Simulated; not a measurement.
Match the barriers

Saddle point of C$_{2}$H$_{6}$FS (charge -1), closed shell ([C₂H₅F ([CH3][CH2][F]) + HS]⁻ → [C₂H₄ ([CH2][CH2]) + HF + HS]⁻; bonds formed: F1–H10, H4–S5; bonds broken: F1–C2, C3–H4, S5–H10), PBE0-D4/def2-TZVPD structure:

```
10
angstrom
F -1.0981 -0.5826 1.2045
C 0.5523 -0.7782 0.7284
C 0.9721 -0.0449 -0.3780
H -0.4411 0.8567 -0.8748
S -1.6613 1.5738 -1.2222
H 0.4425 -1.8543 0.6184
H 0.9194 -0.4818 1.7079
H 1.5192 0.8827 -0.2446
H 1.0291 -0.5131 -1.3555
H -2.2342 0.9417 -0.1841
```

Basis: def2-TZVPPD, with def2-QZVPPD for the basis limit; cores frozen in the correlated methods. B3LYP uses VWN-RPA correlation. Extrapolation: Hartree–Fock as exp(−7.88 √X), correlation as X^−2.97. Four methods, as single points on the PBE0-D4 structures, gave these electronic barriers from the start structure: 30.41, 37.42, 40.56, 62.91 kcal/mol.

**Question.** The methods were, in alphabetical order, B3LYP-D4, BLYP-D4, HF, MP2. Which gave which? (A judgement: the text doesn't fix the answer.)

**Answer.** Computed: BLYP-D4 30.41; B3LYP-D4 37.42; MP2 40.56; HF 62.91 kcal/mol. For comparison, CCSD(T) at an estimated basis limit (MP2 extrapolated from triple and quadruple zeta, plus CCSD(T) − MP2 in triple zeta) gives 42.99 kcal/mol.

T1 diagnostic: at most 0.016.

Labels in which every atom is bracketed show which atoms are joined, not bond orders.

For scale, one of the runs: CCSD(T)/def2-TZVPPD, 267 basis functions, launched by `dft run in.yaml --threads 4 --pin off --events-out ev --progress --plain --max-ram 9574MiB`. The run took 2.1 min on 4 CPU threads of a Oxide Virtual Turin-like (shared host), with 6.8 GiB of host memory at its peak.
